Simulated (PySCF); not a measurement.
# OCS (carbonyl sulfide) at QCISD(T)/STO-6G

Aim: the energy change on altering one bond length of OCS (carbonyl sulfide) at QCISD(T)/STO-6G, from 2 runs. 

The results are computed with PySCF 2.14.0.

7 further runs of the same task are left out: 7 set aside as unsound or not needed.

### 1 The molecule

OCS has 3 atoms, charge 0, and is taken as a singlet. As SMILES, `O=C=S`. The shape is that of a PBE0-D4/def2-TZVP optimisation.

Bond lengths: O1–C2 1.152 Å, C2–S3 1.558 Å. Angles: O1–C2–S3 180.0°.

### 2 The energy at QCISD(T)/STO-6G

Contents of input.py:

```python
from pyscf import gto, cc

mol = gto.M(
    atom='''
O      1.742309     1.293347     1.100104
C      0.182812     0.135682     0.115424
S     -1.925102    -1.429030    -1.215529
''',
    verbose=3,
    charge=0,
    unit='bohr',
    basis='sto-6g',
    max_memory=1860,
)

mf = mol.RHF()
mf.conv_tol = 1e-10
mf.kernel()
if not mf.converged:
    mf = mf.newton().run(mf.mo_coeff, mf.mo_occ)

mycc = cc.QCISD(mf, frozen=7)
mycc.kernel()
e_t = mycc.qcisd_t()
e_tot = mycc.e_tot + e_t
print('Final energy', e_tot)
```

Started as:

```console
OMP_NUM_THREADS=1 python input.py
```

Output:

```text
converged SCF energy = -508.474055240735
E(QCISD) = -508.6534471809487  E_corr = -0.1793919402140204
QCISD(T) correction = -0.0156656443619033
Final energy -508.66911282531055
```

Wall time 0.82 s (1 thread of Arm Neoverse V2, shared host); peak memory 0.12 GiB.

### 3 The distorted shape at the same level

Contents of calc.py:

```python
from pyscf import gto, scf, cc

mol = gto.M(
    atom='''
O        1.479722       1.098417       0.934306
C        0.654472       0.485807       0.413236
S       -1.018720      -0.756210      -0.643230
''',
    basis='sto-6g',
    spin=0,
    max_memory=1860,
    verbose=3,
)

myscf = scf.RHF(mol)
myscf.conv_tol = 1e-10
myscf.kernel()
if not myscf.converged:
    myscf = myscf.newton().run(myscf.mo_coeff, myscf.mo_occ)

mycc = cc.QCISD(myscf, frozen=7)
mycc.kernel()
e_t = mycc.qcisd_t()
e_tot = mycc.e_tot + e_t
print(f'total energy: {e_tot:.8f} hartree')
```

Started as:

```console
OMP_NUM_THREADS=1 python calc.py
```

Output:

```text
converged SCF energy = -508.35511697119
E(QCISD) = -508.5198368832405  E_corr = -0.1647199120508444
QCISD(T) correction = -0.00578503440439613
total energy: -508.52562192 hartree
```

It took 0.74 s on 1 thread of Arm Neoverse V2, shared host; peak memory 0.1 GiB.

### 4 Summary of results

Level: QCISD(T)/STO-6G, 7 core orbitals frozen.

| quantity | value |
| --- | --- |
| first shape: total energy | -508.66911 Eh |
| first shape: dipole moment (Hartree–Fock density) | 0.19 D |
| first shape: HOMO energy (Hartree–Fock orbitals) | -7.65 eV |
| first shape: LUMO energy (Hartree–Fock orbitals) | 7.54 eV |
| first shape: HOMO–LUMO gap (Hartree–Fock orbitals) | 15.20 eV |
| first shape: correlation energy (7 core orbitals frozen) | -195.1 mEh |
| first shape: (T) correction | -15.67 mEh |
| first shape: T1 diagnostic | 0.021 |
| distorted shape: total energy | -508.52562 Eh |
| distorted shape: dipole moment (Hartree–Fock density) | 1.28 D |
| distorted shape: HOMO energy (Hartree–Fock orbitals) | -5.71 eV |
| distorted shape: LUMO energy (Hartree–Fock orbitals) | 6.31 eV |
| distorted shape: HOMO–LUMO gap (Hartree–Fock orbitals) | 12.02 eV |
| distorted shape: correlation energy (7 core orbitals frozen) | -170.5 mEh |
| distorted shape: (T) correction | -5.79 mEh |
| distorted shape: T1 diagnostic | 0.022 |
| energy change with the C2–S3 bond stretched from 1.558 to 2.336 Å | 3.905 eV |

With the C2–S3 bond stretched from 1.558 to 2.336 Å the energy rises by 3.90 eV (90 kcal/mol). The first shape isn't relaxed at this level, so the change isn't measured from a minimum. The minimal basis adds a large error of its own. The T1 diagnostic (first shape) of 0.021 is above the customary mark for such species, so a single reference may not serve. Mulliken charges (first shape) of the mean-field density run from -0.21 on O1 to +0.13 on C2. The triples (first shape) make up 8.0 % of the correlation energy. The T1 diagnostic (distorted shape) of 0.022 is above the customary mark for such species, so a single reference may not serve. The triples (distorted shape) make up 3.4 % of the correlation energy.
